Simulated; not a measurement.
**Molecular dynamics of H₄OSi**

input.yaml

```yaml
crystal:
  periodic: [false, false, false]
  atoms:
    - { symbol: Si, position_ang: [0.159581, 0.042773, -0.345262] }
    - { symbol: O, position_ang: [0.677227, 0.19204, 1.514842] }
    - { symbol: H, position_ang: [0.594133, -0.661886, 1.973741] }
    - { symbol: H, position_ang: [1.515253, 0.008969, 0.549608] }
    - { symbol: H, position_ang: [-0.715337, 1.246255, -0.542369] }
    - { symbol: H, position_ang: [-0.810356, -1.10955, -0.33196] }
basis:
  gaussian: { orbitals: def2-SVP }
hamiltonian:
  xc: b3lyp
  dispersion: d4
md:
  timestep: 0.5
  n_steps: 200
  ensemble: nve
  temperature: 300.0
  initial_velocities: maxwell_boltzmann
  seed: 3856
```

Command:

```bash
$ dft run input.yaml --threads 1 --pin off --max-ram 2048MiB --backend cpu --events-out ev --progress --plain --runs-dir out
```

It starts at the highest image of a converged band. Of that band: Beside the main top the profile has a ripple of under 15 meV (maxima at images 1, 4), which may be a very shallow well or noise. Neighbouring images differ by up to 2.1 eV, so the band resolves the path poorly. A vibrational analysis at the climbing image gives one clearly imaginary mode, 1476i cm⁻¹: a first-order saddle point.

Output, in part (step lines, the closing report, with atoms numbered from 0):

```
md step     0: t =     0.00 fs  T =   300.0 K  F+E_penalty+E_count = -9983.83619939 eV  E_kin = 0.155112 eV  conserved = -9983.68108739 eV  (23 SCF iters)
md step     1: t =     0.50 fs  T =   296.8 K  F+E_penalty+E_count = -9983.83453717 eV  E_kin = 0.153464 eV  conserved = -9983.68107354 eV  (22 SCF iters)
md step     2: t =     1.00 fs  T =   287.2 K  F+E_penalty+E_count = -9983.82952737 eV  E_kin = 0.148512 eV  conserved = -9983.68101523 eV  (23 SCF iters)
md step     3: t =     1.50 fs  T =   273.1 K  F+E_penalty+E_count = -9983.82212842 eV  E_kin = 0.141199 eV  conserved = -9983.68092940 eV  (23 SCF iters)
md step     4: t =     2.00 fs  T =   257.0 K  F+E_penalty+E_count = -9983.81373017 eV  E_kin = 0.132893 eV  conserved = -9983.68083714 eV  (22 SCF iters)
md step     5: t =     2.50 fs  T =   241.9 K  F+E_penalty+E_count = -9983.80582024 eV  E_kin = 0.125064 eV  conserved = -9983.68075658 eV  (23 SCF iters)
md step     6: t =     3.00 fs  T =   230.2 K  F+E_penalty+E_count = -9983.79969667 eV  E_kin = 0.118999 eV  conserved = -9983.68069780 eV  (23 SCF iters)
md step     7: t =     3.50 fs  T =   223.7 K  F+E_penalty+E_count = -9983.79630820 eV  E_kin = 0.115647 eV  conserved = -9983.68066094 eV  (23 SCF iters)
[... lines left out ...]
Total energy: -9985.20620227 eV, -366.9495597175 hartree
Atom 0 at     0.144142     0.094420    -0.234211 Å, force     0.434869    -0.834765    -0.071097 eV/Å
Atom 1 at     0.671336     0.003244     1.510993 Å, force    -1.601224     1.729728    -3.605650 eV/Å
Atom 2 at     0.500912     0.978856     1.492662 Å, force     0.561477    -0.379506     1.647125 eV/Å
Atom 3 at     1.082499    -0.447928    -1.135004 Å, force     1.895185    -0.838241    -0.635035 eV/Å
Atom 4 at     0.380106     1.566126    -1.012617 Å, force    -1.180435    -1.345365     1.630529 eV/Å
Atom 5 at    -0.856150    -1.055699    -0.729050 Å, force    -0.109872     1.668149     1.034128 eV/Å
Dipole moment:    -0.192234     0.331890    -0.085883 e Å
```

The steps, from the saved trajectory:

| time (fs) | T (K) | potential energy less start (eV) | conserved less start (meV/atom) |
| --- | --- | --- | --- |
| 0.0 | 300 | 0.000 | 0.00 |
| 3.0 | 230 | 0.037 | 0.06 |
| 6.0 | 308 | -0.003 | 0.11 |
| 9.0 | 881 | -0.300 | 0.16 |
| 12.0 | 2381 | -1.075 | 0.10 |
| 15.0 | 4488 | -2.167 | -0.37 |
| 18.0 | 5241 | -2.557 | -0.44 |
| 21.0 | 4329 | -2.084 | -0.19 |
| 24.0 | 2962 | -1.377 | -0.04 |
| 27.0 | 2026 | -0.892 | 0.03 |
| 30.0 | 2149 | -0.956 | -0.04 |
| 33.0 | 2718 | -1.252 | -0.36 |
| 36.0 | 3277 | -1.542 | -0.44 |
| 39.0 | 3308 | -1.557 | -0.27 |
| 42.0 | 2718 | -1.251 | -0.10 |
| 45.0 | 2922 | -1.354 | 0.20 |
| 48.0 | 4750 | -2.305 | -0.74 |
| 51.0 | 3905 | -1.867 | -0.49 |
| 54.0 | 3126 | -1.465 | -0.55 |
| 57.0 | 3076 | -1.437 | -0.33 |
| 60.0 | 1989 | -0.874 | -0.07 |
| 63.0 | 1810 | -0.780 | 0.16 |
| 66.0 | 3164 | -1.484 | -0.52 |
| 69.0 | 3121 | -1.458 | -0.01 |
| 72.0 | 3896 | -1.861 | -0.29 |
| 75.0 | 4870 | -2.365 | -0.34 |
| 78.0 | 4836 | -2.347 | -0.31 |
| 81.0 | 3972 | -1.900 | -0.26 |
| 84.0 | 2478 | -1.127 | -0.12 |
| 87.0 | 2193 | -0.979 | 0.02 |
| 90.0 | 3527 | -1.670 | -0.25 |
| 93.0 | 4284 | -2.062 | -0.39 |
| 96.0 | 3963 | -1.895 | -0.24 |
| 99.0 | 3172 | -1.486 | -0.15 |

The run went to its last step. The conserved energy stayed within 1.2 meV per atom of its start (net change 0.013 meV per atom), so the integration is sound. The kinetic energy rose, since the run started high on the potential surface and went downhill. A run of 0.1 ps of so small a system gives no equilibrium averages. The orbitals stay closed-shell, which can raise the energy where a bond breaks towards radicals; this wasn't checked here.

Between its relaxed ends the band would form O2–H4 and break Si1–H4. These pairs go: O2–H4 1.29 → 2.72 Å, Si1–H4 1.62 → 1.41 Å. In the last frame they stand as before the step (other bonds may differ from the relaxed reactants and products). These pairs come and go: their bonding changes 6 times, last at 64 of 100 fs, so the outcome isn't settled. It ends as one piece, H4OSi. Pairs count as bonded within 1.25 times the sum of covalent radii (0.12 Å more for H–H).

Last frame:

```xyz
6
Properties=species:S:1:pos:R:3
Si 0.144 0.094 -0.234
O 0.671 0.003 1.511
H 0.501 0.979 1.493
H 1.083 -0.448 -1.135
H 0.380 1.566 -1.013
H -0.856 -1.056 -0.729
```

The run took 4.3 min on 1 thread of AMD EPYC 7R43 64-Core Processor (Zen 3), on a shared host, peak memory 0.11 GiB.
